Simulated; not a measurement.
Pulling on the O2–H6 bond in CH4O (SMILES CO) (multiplicity 1 held, fragments rigid). Energies count from the point at 0.962 Å.
Geometry at that point (charge 0, multiplicity 1):
```xyz
6

C     -0.62976     0.15474     0.15037
O      0.67884    -0.24766    -0.22921
H     -0.79856     0.05002     1.22796
H     -1.32461    -0.50222    -0.37089
H     -0.84623     1.18810    -0.14287
H      1.31723     0.31692     0.21730
```

Signs of static correlation in cc-pVTZ, with CASSCF(4,3), from runs.

```tsv
R (Å)	T1 of restricted CCSD	⟨S²⟩ of UHF	largest double amplitude of restricted CCSD	weight of the CASSCF reference in MRCISD	CASSCF natural occupations
0.770	0.008	0.000	0.028	0.912	2.00 1.99 0.01
0.866	0.008	0.000	0.028	0.911	2.00 1.99 0.01
0.962	0.008	0.000	0.023	0.910	2.00 1.98 0.02
1.058	0.009	0.000	0.026	0.910	2.00 1.97 0.03
1.155	0.010	0.000	0.030	0.909	2.00 1.96 0.04
1.299	0.011	0.000	0.046	0.909	2.00 1.92 0.08
1.443	0.013	0.388	…	0.908	2.00 1.87 0.13
1.684	0.016	…	0.201	0.909	2.00 1.75 0.25
1.924	0.021	0.907	0.319	0.909	2.00 1.59 0.41
2.213	0.027	0.971	0.454	0.910	2.00 1.40 0.60
2.598	0.034	0.998	0.600	0.910	2.00 1.22 0.78
3.079	0.040	1.007	0.719	0.910	2.00 1.10 0.90
```

**Question.** Some entries are withheld; supply them.

**Answer.** 
- 1.443, largest double amplitude of restricted CCSD: 0.094
- 1.684, ⟨S²⟩ of UHF: 0.768

Doubts at one or more of the structures used: active orbitals that take no part (SC-NEVPT2 on CASSCF(4,3)/cc-pVTZ); a restricted determinant that unrestricted orbitals would lower (R-CCSD(T)/cc-pVTZ); other coupled-cluster roots lie near (R-CCSD(T)/cc-pVTZ); a spin-contaminated determinant (U-CCSD(T)/cc-pVTZ); T1 above 0.05 (U-CCSD(T)/cc-pVTZ).
